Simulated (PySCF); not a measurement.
Work out the structure from these simulated measurements.

Formula: C4H4O2.

| Property | Result |
| --- | --- |
| 1H NMR | chemical shifts (computed TMS as zero) by class: 5.08 (1 H), 4.58 (1 H), 3.68 (2 H) ppm [GIAO PBE0/pcSseg-2] |
| NMR, other nuclei | isotropic shieldings of nuclei other than C and H, by class: -101 (1 O), -49 (1 O) ppm [GIAO PBE0/pcSseg-2] |
| Polarisability | 54.0 au [CAM-B3LYP/aug-cc-pVTZ] |
| Triplet | lowest triplet excitation (Tamm–Dancoff): 4.47 eV [TDA CAM-B3LYP/aug-cc-pVTZ] |
| Dipole | 3.67 D [CAM-B3LYP/aug-cc-pVTZ] |
| UV, strongest line | among the 10 lowest singlet transitions: S4 at 6.97 eV (178 nm, f = 0.423) [TDDFT CAM-B3LYP/aug-cc-pVTZ] |
| 13C NMR | chemical shifts (computed TMS as zero) by class: 173.6 (1 C), 163.0 (1 C), 92.5 (1 C), 44.7 (1 C) ppm [GIAO PBE0/pcSseg-2] |
| UV, first state | lowest singlet excitation: 5.99 eV (207 nm, f = 0.001) [TDDFT CAM-B3LYP/aug-cc-pVTZ] |
| Rotational structure | rotational constants A, B, C: 12.336, 2.808, 2.321 GHz [PBE0-D3(BJ)/def2-TZVP] |

The electronic properties come from PySCF, for the isolated species, density fitting. Levels stand in brackets. Isolated species at its PBE0-D3(BJ)/def2-TZVP geometry, gas phase. NMR values are class means; diastereotopic atoms form classes of their own.

**Question.** Give a SMILES that accounts for the data.

**Answer.** Numbering: `[CH2:1]=[C:2]1[CH2:3][C:4](=[O:5])[O:6]1`. Its formula, C4H4O2, gives 3 degrees of unsaturation: 1 ring and 2 π bonds in the structure found. 4 carbons fall into 4 classes; from least to most shielded: ester carbonyl carbon [C4] (173.6 ppm), vinylic carbon bearing oxygen [C2] (163.0 ppm), terminal =CH2 carbon [C1] (92.5 ppm), sp3 carbon next to a carbonyl [C3] (44.7 ppm). Hydrogen classes from least to most shielded: 1 H on a terminal =CH2 carbon, C1 (5.08 ppm), 1 H on a terminal =CH2 carbon, C1 (4.58 ppm), 2 H on an sp3 carbon next to a carbonyl, C3 (3.68 ppm). The other shieldings belong to: -101 ppm, ester carbonyl oxygen [O5]; -49 ppm, ester single-bonded oxygen [O6]. The optimised geometry has point group Cs and is an asymmetric top. Structure: `C=C1CC(=O)O1`. Computed isomers that give other values at the same levels: `C#CC(=O)OC` (rotational constant A: 9.722 GHz; this holds for the one conformer computed); `O=C1C=CCO1` (13C chemical shifts (computed TMS as zero) by class: 180.4 (1 C), 164.6 (1 C), 134.2 (1 C), 75.6 (1 C) ppm). The assignments are read from this structure; whether some other isomer fits the data as well wasn't checked.

Wall times with 10 atoms in the input: PBE0/pcSseg-2 NMR shielding (2 runs), 21 to 26 s each; TDDFT CAM-B3LYP/aug-cc-pVTZ, 64 s; PBE0-D3(BJ)/def2-TZVP geometry optimisation (2 runs), 1.7 to 4 min each. They ran on one thread of various Arm Neoverse processors. The times give a sense of scale, and aren't a controlled comparison. The hosts were shared with other jobs, which can slow a run.
